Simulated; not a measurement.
# Molecular dynamics of BFH3N

input.yaml

```yaml
crystal:
  periodic: [false, false, false]
  atoms:
    - { symbol: B, position_ang: [0.066713, 0.012582, -0.048505] }
    - { symbol: F, position_ang: [-0.025459, -0.630255, 1.111089] }
    - { symbol: "N", position_ang: [1.277891, 0.014418, -0.730273] }
    - { symbol: H, position_ang: [2.091928, -0.451284, -0.383829] }
    - { symbol: H, position_ang: [1.40486, 0.479697, -1.603374] }
    - { symbol: H, position_ang: [-0.901533, 0.574843, -0.475109] }
basis:
  gaussian: { orbitals: def2-SVP }
hamiltonian:
  xc: hf
md:
  timestep: 0.5
  n_steps: 150
  ensemble: nve
  temperature: 200.0
  initial_velocities: maxwell_boltzmann
  seed: 397829
```

Command:

```bash
$ dft run input.yaml --threads 1 --pin off --max-ram 2048MiB --backend cpu --events-out ev --progress --plain --runs-dir out
```

It starts from a relaxed structure.

Output, in part (one step line in 2, the closing report, with atoms numbered from 0):

```
md step     0: t =     0.00 fs  T =   200.0 K  F+E_penalty+E_count = -4905.82430821 eV  E_kin = 0.103408 eV  conserved = -4905.72090021 eV  (24 SCF iters)
md step     2: t =     1.00 fs  T =   165.2 K  F+E_penalty+E_count = -4905.80583580 eV  E_kin = 0.085436 eV  conserved = -4905.72039993 eV  (23 SCF iters)
md step     4: t =     2.00 fs  T =   108.8 K  F+E_penalty+E_count = -4905.77606992 eV  E_kin = 0.056264 eV  conserved = -4905.71980600 eV  (23 SCF iters)
md step     6: t =     3.00 fs  T =    94.7 K  F+E_penalty+E_count = -4905.76887674 eV  E_kin = 0.048980 eV  conserved = -4905.71989629 eV  (24 SCF iters)
md step     8: t =     4.00 fs  T =   113.9 K  F+E_penalty+E_count = -4905.77937873 eV  E_kin = 0.058881 eV  conserved = -4905.72049787 eV  (23 SCF iters)
md step    10: t =     5.00 fs  T =   104.9 K  F+E_penalty+E_count = -4905.77487794 eV  E_kin = 0.054255 eV  conserved = -4905.72062271 eV  (23 SCF iters)
md step    12: t =     6.00 fs  T =    60.5 K  F+E_penalty+E_count = -4905.75114442 eV  E_kin = 0.031256 eV  conserved = -4905.71988844 eV  (23 SCF iters)
md step    14: t =     7.00 fs  T =    53.4 K  F+E_penalty+E_count = -4905.74734626 eV  E_kin = 0.027584 eV  conserved = -4905.71976207 eV  (24 SCF iters)
md step    16: t =     8.00 fs  T =    95.6 K  F+E_penalty+E_count = -4905.76992863 eV  E_kin = 0.049404 eV  conserved = -4905.72052481 eV  (23 SCF iters)
md step    18: t =     9.00 fs  T =   112.6 K  F+E_penalty+E_count = -4905.77881979 eV  E_kin = 0.058200 eV  conserved = -4905.72061962 eV  (23 SCF iters)
md step    20: t =    10.00 fs  T =    89.1 K  F+E_penalty+E_count = -4905.76614127 eV  E_kin = 0.046081 eV  conserved = -4905.72006039 eV  (25 SCF iters)
md step    22: t =    11.00 fs  T =    80.7 K  F+E_penalty+E_count = -4905.76155768 eV  E_kin = 0.041729 eV  conserved = -4905.71982855 eV  (23 SCF iters)
md step    24: t =    12.00 fs  T =   112.0 K  F+E_penalty+E_count = -4905.77816312 eV  E_kin = 0.057903 eV  conserved = -4905.72026009 eV  (23 SCF iters)
md step    26: t =    13.00 fs  T =   136.6 K  F+E_penalty+E_count = -4905.79141119 eV  E_kin = 0.070626 eV  conserved = -4905.72078494 eV  (23 SCF iters)
md step    28: t =    14.00 fs  T =   103.3 K  F+E_penalty+E_count = -4905.77388704 eV  E_kin = 0.053436 eV  conserved = -4905.72045105 eV  (23 SCF iters)
md step    30: t =    15.00 fs  T =    51.8 K  F+E_penalty+E_count = -4905.74642773 eV  E_kin = 0.026785 eV  conserved = -4905.71964245 eV  (23 SCF iters)
md step    32: t =    16.00 fs  T =    61.7 K  F+E_penalty+E_count = -4905.75182569 eV  E_kin = 0.031892 eV  conserved = -4905.71993328 eV  (24 SCF iters)
md step    34: t =    17.00 fs  T =   105.5 K  F+E_penalty+E_count = -4905.77525869 eV  E_kin = 0.054567 eV  conserved = -4905.72069197 eV  (23 SCF iters)
md step    36: t =    18.00 fs  T =   105.2 K  F+E_penalty+E_count = -4905.77497924 eV  E_kin = 0.054410 eV  conserved = -4905.72056902 eV  (23 SCF iters)
md step    38: t =    19.00 fs  T =    67.9 K  F+E_penalty+E_count = -4905.75506799 eV  E_kin = 0.035087 eV  conserved = -4905.71998129 eV  (23 SCF iters)
md step    40: t =    20.00 fs  T =    54.7 K  F+E_penalty+E_count = -4905.74810770 eV  E_kin = 0.028291 eV  conserved = -4905.71981688 eV  (23 SCF iters)
md step    42: t =    21.00 fs  T =    83.6 K  F+E_penalty+E_count = -4905.76353061 eV  E_kin = 0.043239 eV  conserved = -4905.72029190 eV  (25 SCF iters)
md step    44: t =    22.00 fs  T =   104.8 K  F+E_penalty+E_count = -4905.77491438 eV  E_kin = 0.054211 eV  conserved = -4905.72070370 eV  (23 SCF iters)
md step    46: t =    23.00 fs  T =    80.8 K  F+E_penalty+E_count = -4905.76199850 eV  E_kin = 0.041786 eV  conserved = -4905.72021231 eV  (23 SCF iters)
md step    48: t =    24.00 fs  T =    63.1 K  F+E_penalty+E_count = -4905.75232114 eV  E_kin = 0.032605 eV  conserved = -4905.71971612 eV  (24 SCF iters)
md step    50: t =    25.00 fs  T =    98.2 K  F+E_penalty+E_count = -4905.77106715 eV  E_kin = 0.050754 eV  conserved = -4905.72031310 eV  (23 SCF iters)
md step    52: t =    26.00 fs  T =   129.1 K  F+E_penalty+E_count = -4905.78745420 eV  E_kin = 0.066727 eV  conserved = -4905.72072732 eV  (23 SCF iters)
md step    54: t =    27.00 fs  T =   110.8 K  F+E_penalty+E_count = -4905.77754464 eV  E_kin = 0.057287 eV  conserved = -4905.72025729 eV  (23 SCF iters)
md step    56: t =    28.00 fs  T =    88.3 K  F+E_penalty+E_count = -4905.76544636 eV  E_kin = 0.045669 eV  conserved = -4905.71977743 eV  (23 SCF iters)
md step    58: t =    29.00 fs  T =   112.1 K  F+E_penalty+E_count = -4905.77796894 eV  E_kin = 0.057973 eV  conserved = -4905.71999621 eV  (23 SCF iters)
md step    60: t =    30.00 fs  T =   158.0 K  F+E_penalty+E_count = -4905.80237238 eV  E_kin = 0.081706 eV  conserved = -4905.72066645 eV  (23 SCF iters)
md step    62: t =    31.00 fs  T =   156.7 K  F+E_penalty+E_count = -4905.80179624 eV  E_kin = 0.081040 eV  conserved = -4905.72075623 eV  (23 SCF iters)
md step    64: t =    32.00 fs  T =   104.0 K  F+E_penalty+E_count = -4905.77369232 eV  E_kin = 0.053746 eV  conserved = -4905.71994590 eV  (25 SCF iters)
md step    66: t =    33.00 fs  T =    81.4 K  F+E_penalty+E_count = -4905.76178426 eV  E_kin = 0.042062 eV  conserved = -4905.71972247 eV  (24 SCF iters)
md step    68: t =    34.00 fs  T =   112.2 K  F+E_penalty+E_count = -4905.77842195 eV  E_kin = 0.058001 eV  conserved = -4905.72042065 eV  (23 SCF iters)
md step    70: t =    35.00 fs  T =   127.8 K  F+E_penalty+E_count = -4905.78672421 eV  E_kin = 0.066094 eV  conserved = -4905.72063070 eV  (23 SCF iters)
md step    72: t =    36.00 fs  T =   102.0 K  F+E_penalty+E_count = -4905.77288268 eV  E_kin = 0.052718 eV  conserved = -4905.72016515 eV  (23 SCF iters)
md step    74: t =    37.00 fs  T =    80.9 K  F+E_penalty+E_count = -4905.76168204 eV  E_kin = 0.041848 eV  conserved = -4905.71983406 eV  (23 SCF iters)
md step    76: t =    38.00 fs  T =    99.9 K  F+E_penalty+E_count = -4905.77175823 eV  E_kin = 0.051644 eV  conserved = -4905.72011377 eV  (23 SCF iters)
md step    78: t =    39.00 fs  T =   128.9 K  F+E_penalty+E_count = -4905.78727090 eV  E_kin = 0.066652 eV  conserved = -4905.72061938 eV  (23 SCF iters)
md step    80: t =    40.00 fs  T =   118.4 K  F+E_penalty+E_count = -4905.78167499 eV  E_kin = 0.061233 eV  conserved = -4905.72044154 eV  (23 SCF iters)
md step    82: t =    41.00 fs  T =    90.0 K  F+E_penalty+E_count = -4905.76633016 eV  E_kin = 0.046517 eV  conserved = -4905.71981268 eV  (22 SCF iters)
md step    84: t =    42.00 fs  T =   103.9 K  F+E_penalty+E_count = -4905.77381232 eV  E_kin = 0.053740 eV  conserved = -4905.72007206 eV  (23 SCF iters)
md step    86: t =    43.00 fs  T =   135.2 K  F+E_penalty+E_count = -4905.79062667 eV  E_kin = 0.069914 eV  conserved = -4905.72071297 eV  (25 SCF iters)
md step    88: t =    44.00 fs  T =   118.9 K  F+E_penalty+E_count = -4905.78203491 eV  E_kin = 0.061499 eV  conserved = -4905.72053552 eV  (23 SCF iters)
md step    90: t =    45.00 fs  T =    70.3 K  F+E_penalty+E_count = -4905.75626344 eV  E_kin = 0.036361 eV  conserved = -4905.71990211 eV  (22 SCF iters)
md step    92: t =    46.00 fs  T =    55.4 K  F+E_penalty+E_count = -4905.74842011 eV  E_kin = 0.028666 eV  conserved = -4905.71975435 eV  (24 SCF iters)
md step    94: t =    47.00 fs  T =    89.8 K  F+E_penalty+E_count = -4905.76673336 eV  E_kin = 0.046420 eV  conserved = -4905.72031374 eV  (24 SCF iters)
md step    96: t =    48.00 fs  T =   114.3 K  F+E_penalty+E_count = -4905.77987595 eV  E_kin = 0.059101 eV  conserved = -4905.72077473 eV  (23 SCF iters)
md step    98: t =    49.00 fs  T =    84.5 K  F+E_penalty+E_count = -4905.76398423 eV  E_kin = 0.043687 eV  conserved = -4905.72029722 eV  (23 SCF iters)
md step   100: t =    50.00 fs  T =    50.0 K  F+E_penalty+E_count = -4905.74557940 eV  E_kin = 0.025856 eV  conserved = -4905.71972378 eV  (23 SCF iters)
md step   102: t =    51.00 fs  T =    67.5 K  F+E_penalty+E_count = -4905.75504859 eV  E_kin = 0.034917 eV  conserved = -4905.72013167 eV  (24 SCF iters)
md step   104: t =    52.00 fs  T =    98.9 K  F+E_penalty+E_count = -4905.77170668 eV  E_kin = 0.051119 eV  conserved = -4905.72058738 eV  (23 SCF iters)
md step   106: t =    53.00 fs  T =    95.2 K  F+E_penalty+E_count = -4905.76956089 eV  E_kin = 0.049226 eV  conserved = -4905.72033480 eV  (23 SCF iters)
md step   108: t =    54.00 fs  T =    78.9 K  F+E_penalty+E_count = -4905.76071926 eV  E_kin = 0.040794 eV  conserved = -4905.71992572 eV  (25 SCF iters)
md step   110: t =    55.00 fs  T =    92.2 K  F+E_penalty+E_count = -4905.76770870 eV  E_kin = 0.047697 eV  conserved = -4905.72001205 eV  (23 SCF iters)
md step   112: t =    56.00 fs  T =   125.7 K  F+E_penalty+E_count = -4905.78548834 eV  E_kin = 0.064978 eV  conserved = -4905.72050989 eV  (22 SCF iters)
md step   114: t =    57.00 fs  T =   128.1 K  F+E_penalty+E_count = -4905.78687305 eV  E_kin = 0.066249 eV  conserved = -4905.72062369 eV  (23 SCF iters)
md step   116: t =    58.00 fs  T =    91.7 K  F+E_penalty+E_count = -4905.76745999 eV  E_kin = 0.047437 eV  conserved = -4905.72002278 eV  (23 SCF iters)
md step   118: t =    59.00 fs  T =    77.0 K  F+E_penalty+E_count = -4905.75965809 eV  E_kin = 0.039831 eV  conserved = -4905.71982714 eV  (23 SCF iters)
md step   120: t =    60.00 fs  T =   103.0 K  F+E_penalty+E_count = -4905.77368076 eV  E_kin = 0.053250 eV  conserved = -4905.72043118 eV  (23 SCF iters)
md step   122: t =    61.00 fs  T =   110.2 K  F+E_penalty+E_count = -4905.77761019 eV  E_kin = 0.056971 eV  conserved = -4905.72063961 eV  (23 SCF iters)
md step   124: t =    62.00 fs  T =    75.1 K  F+E_penalty+E_count = -4905.75895020 eV  E_kin = 0.038827 eV  conserved = -4905.72012328 eV  (23 SCF iters)
md step   126: t =    63.00 fs  T =    50.1 K  F+E_penalty+E_count = -4905.74561048 eV  E_kin = 0.025905 eV  conserved = -4905.71970519 eV  (23 SCF iters)
md step   128: t =    64.00 fs  T =    79.5 K  F+E_penalty+E_count = -4905.76108096 eV  E_kin = 0.041097 eV  conserved = -4905.71998391 eV  (24 SCF iters)
md step   130: t =    65.00 fs  T =   133.3 K  F+E_penalty+E_count = -4905.78950607 eV  E_kin = 0.068910 eV  conserved = -4905.72059611 eV  (25 SCF iters)
md step   132: t =    66.00 fs  T =   148.9 K  F+E_penalty+E_count = -4905.79757583 eV  E_kin = 0.076992 eV  conserved = -4905.72058431 eV  (23 SCF iters)
md step   134: t =    67.00 fs  T =   128.9 K  F+E_penalty+E_count = -4905.78667079 eV  E_kin = 0.066664 eV  conserved = -4905.72000703 eV  (23 SCF iters)
md step   136: t =    68.00 fs  T =   129.3 K  F+E_penalty+E_count = -4905.78690955 eV  E_kin = 0.066850 eV  conserved = -4905.72005999 eV  (23 SCF iters)
md step   138: t =    69.00 fs  T =   146.3 K  F+E_penalty+E_count = -4905.79618147 eV  E_kin = 0.075637 eV  conserved = -4905.72054442 eV  (23 SCF iters)
md step   140: t =    70.00 fs  T =   132.1 K  F+E_penalty+E_count = -4905.78875125 eV  E_kin = 0.068290 eV  conserved = -4905.72046110 eV  (23 SCF iters)
md step   142: t =    71.00 fs  T =    92.8 K  F+E_penalty+E_count = -4905.76797771 eV  E_kin = 0.047993 eV  conserved = -4905.71998462 eV  (23 SCF iters)
md step   144: t =    72.00 fs  T =    77.5 K  F+E_penalty+E_count = -4905.75995130 eV  E_kin = 0.040096 eV  conserved = -4905.71985509 eV  (24 SCF iters)
md step   146: t =    73.00 fs  T =    99.7 K  F+E_penalty+E_count = -4905.77181961 eV  E_kin = 0.051547 eV  conserved = -4905.72027261 eV  (24 SCF iters)
md step   148: t =    74.00 fs  T =   115.3 K  F+E_penalty+E_count = -4905.78025014 eV  E_kin = 0.059629 eV  conserved = -4905.72062124 eV  (23 SCF iters)
md step   150: t =    75.00 fs  T =    91.5 K  F+E_penalty+E_count = -4905.76753616 eV  E_kin = 0.047312 eV  conserved = -4905.72022382 eV  (25 SCF iters)
Total energy: -4905.76753616 eV, -180.2836317052 hartree
Atom 0 at     0.087518     0.015479    -0.043677 Å, force    -1.290837     0.012612    -0.214355 eV/Å
Atom 1 at    -0.033391    -0.634382     1.115832 Å, force     0.174111     0.269392    -0.219215 eV/Å
Atom 2 at     1.280042     0.026665    -0.732706 Å, force    -0.706973     0.199952     0.201523 eV/Å
Atom 3 at     2.046613    -0.474257    -0.387569 Å, force     1.151944    -0.468407     0.131089 eV/Å
Atom 4 at     1.343093     0.410516    -1.642246 Å, force     0.282417     0.147420    -0.346235 eV/Å
Atom 5 at    -0.897963     0.543528    -0.539861 Å, force     0.389338    -0.160969     0.447194 eV/Å
Dipole moment:     0.343874     0.076959    -0.388853 e Å
```

The run went to its last step. The conserved energy stayed within 0.22 meV per atom of its start (net change 0.11 meV per atom), so the integration is sound. Over the second half the temperature averaged 0.50 of the 200 K drawn at the start: a run that starts near a minimum puts about half its kinetic energy into the potential. A run of 0.075 ps of so small a system gives no equilibrium averages.

The same pairs are bonded in the first frame and the last. Pairs count as bonded within 1.25 times the sum of covalent radii (0.12 Å more for H–H).

Last frame:

```xyz
6
Properties=species:S:1:pos:R:3
B 0.087 0.015 -0.044
F -0.033 -0.634 1.116
N 1.280 0.027 -0.733
H 2.047 -0.474 -0.388
H 1.343 0.410 -1.642
H -0.898 0.543 -0.540
```

The run took 100 s on 1 thread of Arm Neoverse N1 (shared host), peak memory 0.086 GiB.
